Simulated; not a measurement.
**Energy of Si (space group No. 148) less that of diamond-structure Si, by level of theory**

No measured value is used here.

```tsv
level (code)	value (meV/atom)
LDA	120
PBE	(withheld)
PBEsol	116
PBE-D3(BJ)	120
PBE-D4	119
```

Question: Complete the blanks.

Answer: 
- PBE, value (meV/atom): 159

LDA, PBE, PBEsol, PBE-D3(BJ), PBE-D4: the relaxation could not lower the start's symmetry, so the cell can be a saddle point above a distorted one. Each level is taken at its own relaxed cell. With PBE-D4, a distance in the relaxed geometry lies near a switch of the dispersion term, which can move the cell. The program's density-functional and Hartree–Fock values are scalar-relativistic unless marked +SOC, with PAW data made under PBE.
